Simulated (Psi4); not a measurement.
# BNH3Cl (SMILES NBCl) at B3LYP/aug-cc-pVDZ

Aim: the vertical electron affinity of BNH3Cl at B3LYP/aug-cc-pVDZ, from 2 runs. 

Program for the calculation: Psi4 1.11.

**1. The structure to begin with**

BNH3Cl has 6 atoms, charge 0, and is taken as a singlet. SMILES: `NBCl`. The coordinates come from a PBE0-D4/def2-TZVP relaxation.

Bond lengths: N1–B2 1.383 Å, B2–Cl3 1.768 Å, N1–H4 1.005 Å, N1–H5 1.006 Å, B2–H6 1.191 Å. Angles: N1–B2–Cl3 119.7°, N1–B2–H6 121.5°, Cl3–B2–H6 118.8°, B2–N1–H4 122.2°, B2–N1–H5 123.2°, H4–N1–H5 114.7°.

**2. A single-point energy at B3LYP/aug-cc-pVDZ**

Contents of bclh3n.py:

```python
import psi4

psi4.set_memory(2200000000)
psi4.set_num_threads(1)
psi4.core.set_output_file('bclh3n.out', False)

mol = psi4.geometry("""
0 1
N     -0.395600    -0.007800    -0.658000
B      0.369600    -0.158900     0.483700
Cl     0.529900     1.189300     1.616000
H     -0.511800    -0.749300    -1.326600
H     -0.878600     0.844500    -0.888200
H      0.928800    -1.181900     0.727100
symmetry c1
no_reorient
no_com
""")

psi4.set_options({
    'reference': 'rks',
    'puream': True,
    'e_convergence': 1e-09,
    'd_convergence': 1e-08,
    'scf_type': 'pk',
    'dft_radial_points': 99,
    'dft_spherical_points': 590,
})

e_tot, wfn = psi4.energy("b3lyp/aug-cc-pVDZ", return_wfn=True)
psi4.oeprop(wfn, "QUADRUPOLE", "MAYER_INDICES", "MULLIKEN_CHARGES", title="B3LYP")
print(f'total energy {e_tot:.8f} hartree = {e_tot * 27.211386:.5f} eV')
```

Launch:

```sh
$ python bclh3n.py
```

bclh3n.out:

```text
[...]
  Running in c1 symmetry.
[...]
  Nuclear repulsion =   85.398153537645058
[...]
  Multiplicity = 1
[...]
  Nalpha       = 16
  Nbeta        = 16
[...]
    Number of basis functions: 100
[...]
   @RKS iter   1:  -541.38232740607248   -1.49885e-01   8.66928e-03 DIIS/ADIIS
[...]
   @RKS iter  11:  -541.73198148687879   -1.31877e-11   3.41633e-09 DIIS
[...]
    Orbital Energies [Eh]
    ---------------------
    Doubly Occupied:
       1A   -101.532921     2A    -14.349130     3A     -9.451981
       4A     -7.211656     5A     -7.206682     6A     -7.205356
       7A     -6.798259     8A     -0.898193     9A     -0.824225
      10A     -0.544553    11A     -0.535150    12A     -0.437624
      13A     -0.375720    14A     -0.357453    15A     -0.307827
      16A     -0.301198
[...]
  @RKS Final Energy:  -541.73198148687879
   => Energetics <=
    Nuclear Repulsion Energy =             85.3981535376450580
    One-Electron Energy =                -914.3504615973267846
    Two-Electron Energy =                 319.7998213535033756
    DFT Exchange-Correlation Energy =     -32.5794947807004149
    Empirical Dispersion Energy =           0.0000000000000000
    VV10 Nonlocal Energy =                  0.0000000000000000
    Total Energy =                       -541.7319814868787944
[...]
 Multipole Moments:
 ------------------------------------------------------------------------------------
     Multipole            Electronic (a.u.)      Nuclear  (a.u.)        Total (a.u.)
 ------------------------------------------------------------------------------------
 L = 1.  Multiply by 2.5417464519 to convert [e a0] to [Debye]
 Dipole X            :        -14.8528366           14.4101066           -0.4427300
 Dipole Y            :        -34.8444731           34.5485399           -0.2959332
 Dipole Z            :        -45.8780546           44.9694347           -0.9086200
 Magnitude           :                                                    1.0531745
 L = 2.  Multiply by 1.3450342976 to convert [e a0^2] to [Debye ang]
 Quadrupole XX       :        -49.5576452           30.1703595          -19.3872857
 Quadrupole XY       :        -32.7285090           32.0870498           -0.6414592
[...]
  Mulliken Charges: (a.u.)
   Center  Symbol    Alpha    Beta     Spin     Total
       1     N     3.39307  3.39307  0.00000  0.21386
       2     B     2.70333  2.70333  0.00000 -0.40665
       3    CL     8.60912  8.60912  0.00000 -0.21824
       4     H     0.55172  0.55172  0.00000 -0.10344
       5     H     0.52067  0.52067  0.00000 -0.04133
       6     H     0.22209  0.22209  0.00000  0.55582
   Total alpha = 16.00000, Total beta = 16.00000, Total charge =  0.00000
  Mayer Bond Indices:
[...]
```

On the terminal:

```text
total energy -541.73198149 hartree = -14741.27806 eV
```

Run time: 26 s. Hardware: 1 thread of AMD EPYC 7R43 (Zen 3), shared host; peak memory 0.98 GiB.

**3. The doublet anion: energy and forces at UB3LYP/aug-cc-pVDZ**

Contents of input.json:

```json
{
 "schema_name": "qcschema_input",
 "schema_version": 1,
 "molecule": {
  "schema_name": "qcschema_molecule",
  "schema_version": 2,
  "symbols": ["N", "B", "Cl", "H", "H", "H"],
  "geometry": [-0.74757565, -0.01473986, -1.24343979, 0.69844278, -0.30027748, 0.91406053, 1.00136587, 2.24745128, 3.05379742, -0.96716183, -1.41597179, -2.50691068, -1.66031337, 1.59587371, -1.67845474, 1.75517762, -2.23346731, 1.37401987],
  "molecular_charge": -1,
  "molecular_multiplicity": 2,
  "fix_symmetry": "c1",
  "fix_com": true,
  "fix_orientation": true
 },
 "driver": "gradient",
 "model": {
  "method": "b3lyp",
  "basis": "aug-cc-pVDZ"
 },
 "keywords": {
  "reference": "uks",
  "puream": true,
  "e_convergence": 1e-09,
  "d_convergence": 1e-08,
  "scf_type": "pk",
  "dft_radial_points": 99,
  "dft_spherical_points": 590,
  "maxiter": 100,
  "scf_properties": ["QUADRUPOLE", "DIPOLE", "MULLIKEN_CHARGES"]
 }
}
```

Launch:

```sh
$ psi4 --qcschema input.json -n 1 --memory 2200MB
```

stdout, cut to the lines that bear on the results:

```text
[...]
  Running in c1 symmetry.
[...]
  Nuclear repulsion =   85.398153575896458
[...]
  Multiplicity = 2
[...]
  Nalpha       = 17
  Nbeta        = 16
[...]
    Number of basis functions: 100
[...]
   @UKS iter   1:  -541.06847786993910    1.63965e-01   1.04733e-02 DIIS/ADIIS
[...]
   @UKS iter  17:  -541.71494147292719   -1.68257e-11   4.06734e-09 DIIS
[...]
   @S^2 Observed:                7.500551088E-01
[...]
  @UKS Final Energy:  -541.71494147292719
   => Energetics <=
    Nuclear Repulsion Energy =             85.3981535758964583
    One-Electron Energy =                -918.4943205662214041
    Two-Electron Energy =                 324.0357320750644590
    DFT Exchange-Correlation Energy =     -32.6545065576667142
    Empirical Dispersion Energy =           0.0000000000000000
    VV10 Nonlocal Energy =                  0.0000000000000000
    Total Energy =                       -541.7149414729271939
  UHF NO Occupations:
  HONO-2 :   15  A 1.9999922
  HONO-1 :   16  A 1.9999908
[...]
 Multipole Moments:
[...]
  Mulliken Charges: (a.u.)
   Center  Symbol    Alpha    Beta     Spin     Total
       1     N     2.62115  3.38418 -0.76303  0.99467
       2     B     1.23477  2.71321 -1.47844  1.05202
       3    CL     8.61180  8.63585 -0.02406 -0.24765
       4     H     2.25752  0.53661  1.72091 -1.79413
       5     H     1.50615  0.51245  0.99370 -1.01861
       6     H     0.76861  0.21770  0.55092  0.01369
   Total alpha = 17.00000, Total beta = 16.00000, Total charge = -1.00000
[...]
  -Total Gradient:
     Atom            X                  Y                   Z
    ------   -----------------  -----------------  -----------------
       1       -0.007671987428    -0.001233954305    -0.013234710956
       2        0.004316120985     0.011531454034     0.014473241606
       3       -0.003237205495    -0.012880878146    -0.013591994345
       4        0.002658934621     0.008581085887     0.009855906462
       5        0.005381532578    -0.006547266257     0.004485736912
       6       -0.001451483421     0.000544158721    -0.001998291679
[...]
```

The result, in JSON:

```text
{
 "driver": "gradient",
 "model": {
  "method": "b3lyp",
  "basis": "aug-cc-pVDZ"
 },
 "success": true,
 "return_result": [-0.0076719874281559255, -0.0012339543049480726, -0.013234710955532199, 0.004316120984661824, 0.011531454033873893, 0.014473241605872735, -0.00323720549524616, -0.012880878146184993, -0.013591994344589409, 0.002658934621265388, 0.00858108588699108, 0.009855906461857813, 0.005381532577686046, -0.006547266256719697, 0.004485736912219061, -0.0014514834213450595, 0.0005441587208663834, -0.0019982916793154226],
 "properties": {
  "calcinfo_nbasis": 100,
  "calcinfo_nmo": 100,
  "calcinfo_nalpha": 17,
  "calcinfo_nbeta": 16,
  "calcinfo_natom": 6,
  "nuclear_repulsion_energy": 85.39815357589646,
  "return_energy": -541.7149414729272,
  "return_gradient": [-0.0076719874281559255, -0.0012339543049480726, -0.013234710955532199, 0.004316120984661824, 0.011531454033873893, 0.014473241605872735, -0.00323720549524616, -0.012880878146184993, -0.013591994344589409, 0.002658934621265388, 0.00858108588699108, 0.009855906461857813, 0.005381532577686046, -0.006547266256719697, 0.004485736912219061, -0.0014514834213450595, 0.0005441587208663834, -0.0019982916793154226],
  "scf_one_electron_energy": -918.4943205662214,
  "scf_two_electron_energy": 324.03573207506446,
  "scf_xc_energy": -32.654506557666714,
  "scf_dipole_moment": [1.3034809921310586, 0.05442038410266292, 2.1696435150198425],
  "scf_total_energy": -541.7149414729272,
  "scf_total_gradient": [-0.0076719874281559255, -0.0012339543049480726, -0.013234710955532199, 0.004316120984661824, 0.011531454033873893, 0.014473241605872735, -0.00323720549524616, -0.012880878146184993, -0.013591994344589409, 0.002658934621265388, 0.00858108588699108, 0.009855906461857813, 0.005381532577686046, -0.006547266256719697, 0.004485736912219061, -0.0014514834213450595, 0.0005441587208663834, -0.0019982916793154226],
  "scf_iterations": 17
 }
}
```

Wall time 73 s (1 thread of AMD EPYC 7R43 (Zen 3), shared host); peak memory 0.99 GiB.

**4. Outcome**

At B3LYP/aug-cc-pVDZ:

| quantity | value |
| --- | --- |
| singlet BNH3Cl: total energy | -541.73198 Eh |
| singlet BNH3Cl: dipole moment | 2.68 D |
| singlet BNH3Cl: HOMO energy | -8.20 eV |
| singlet BNH3Cl: LUMO energy | -0.47 eV |
| singlet BNH3Cl: HOMO–LUMO gap | 7.73 eV |
| doublet anion: total energy | -541.71494 Eh |
| doublet anion: HOMO energy (highest over α and β) | 1.61 eV |
| doublet anion: LUMO energy (lowest over α and β) | 2.56 eV |
| doublet anion: ⟨S²⟩ | 0.750 |
| doublet anion: largest force on an atom | 0.977 eV/Å |
| vertical electron affinity (to the doublet anion) | -0.464 eV |

**Reading.** The anion lies 0.46 eV (44.7 kJ/mol) above the neutral: the electron isn't bound at this level, and such a value depends on the basis. With no_com the log's rotational constants are taken about the origin, not the centre of mass, so they aren't the molecule's. Mulliken charges (singlet BNH3Cl) run from -0.41 on B2 to +0.56 on H6; in a basis this large or diffuse they mean little. The HOMO (doublet anion) lies at positive energy, 1.61 eV, from the functional's self-interaction, a short basis or an electron that isn't bound; only total energies against the neutral tell.
